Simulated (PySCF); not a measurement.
An unknown is described by computed data only.

Formula: C5H10S.

| Item | Value |
| --- | --- |
| Triplet | lowest triplet excitation (Tamm–Dancoff): 1.97 eV [TDA PBE0/def2-SVPD] |
| UV, first state | lowest singlet excitation: 2.49 eV (498 nm, f = 0.000) [TDDFT PBE0/def2-SVPD] |
| NMR, other nuclei | isotropic shieldings of nuclei other than C and H, by class: -525 (1 S) ppm [GIAO PBE0/pcSseg-1] |
| 1H NMR | chemical shifts (computed TMS as zero) by class: 11.72 (1 H), 1.23 (9 H) ppm [GIAO PBE0/pcSseg-1] |
| 13C NMR | chemical shifts (computed TMS as zero) by class: 278.6 (1 C), 53.2 (1 C), 29.2 (3 C) ppm [GIAO PBE0/pcSseg-1] |
| UV, strongest line | among the 6 lowest singlet transitions: S4 at 6.02 eV (206 nm, f = 0.267) [TDDFT PBE0/def2-SVPD] |
| Dipole | 2.68 D [PBE0/def2-SVPD] |
| Polarisability | 82.4 au [PBE0/def2-SVPD] |
| Rotational structure | rotational constants A, B, C: 4.498, 1.817, 1.802 GHz [GFN2-xTB] |

Electronic properties: PySCF, gas phase, density fitting. Levels stand in brackets. Isolated species at its GFN2-xTB geometry, gas phase. NMR values are class means; diastereotopic atoms form classes of their own.

Problem. Give a SMILES that accounts for the data.

Solution. Numbering: `[CH3:1][C:2]([CH3:3])([CH3:4])[CH:5]=[S:6]`. Its formula, C5H10S, gives 1 degree of unsaturation: 0 rings and 1 π bond in the structure found. 5 carbons fall into 3 classes; from least to most shielded: thiocarbonyl carbon [C5] (278.6 ppm), quaternary sp3 carbon [C2] (53.2 ppm), methyl carbon [C1/C3/C4] (29.2 ppm, 3 C). Hydrogen classes from least to most shielded: 1 H on a thiocarbonyl carbon, C5 (11.72 ppm), 9 H on 3 methyl carbons, C1/C3/C4 (1.23 ppm, a mean of values up to 0.7 ppm apart in this geometry). The other shieldings belong to: -525 ppm, thiocarbonyl sulfur [S6]. S1 is mainly HOMO→LUMO (weight 1.00); the largest Löwdin shares of the orbital it empties are 0.73 on the thiocarbonyl sulfur and 0.14 on the thiocarbonyl carbon, of the orbital it fills 0.43 on the thiocarbonyl sulfur and 0.41 on the thiocarbonyl carbon. By its constants the optimised geometry is a nearly prolate symmetric top. Structure: `CC(C)(C)C=S`. Computed isomers that give other values at the same levels: `C[C@@H]1CCCS1` (13C chemical shifts (computed TMS as zero) by class: 50.0 (1 C), 43.1 (1 C), 38.6 (1 C), 35.9 (1 C), 24.8 (1 C) ppm); `CCC[C@@H]1CS1` (13C chemical shifts (computed TMS as zero) by class: 44.0 (1 C), 39.0 (1 C), 28.1 (1 C), 27.6 (1 C), 16.7 (1 C) ppm); `C=CSCCC` (13C chemical shifts (computed TMS as zero) by class: 141.3 (1 C), 109.5 (1 C), 37.6 (1 C), 22.5 (1 C), 15.1 (1 C) ppm). The assignments are read from this structure; whether some other isomer fits the data as well wasn't checked.

The values belong to the conformer `[CH3:1][C:2]([CH3:3])([CH3:4])[CH:5]=[S:6]`: C1–C2–C5–S6 124°.

Wall time of the runs with 16 atoms in the input: PBE0/pcSseg-1 NMR shielding (4 runs), 14 to 70 s each; TDDFT PBE0/def2-SVPD, 41 s. They ran on one thread of Arm Neoverse V1 or Intel Xeon Platinum 8375C (where recorded). Each time covers all that its run computed. Some hosts were shared with other jobs, which can slow a run.
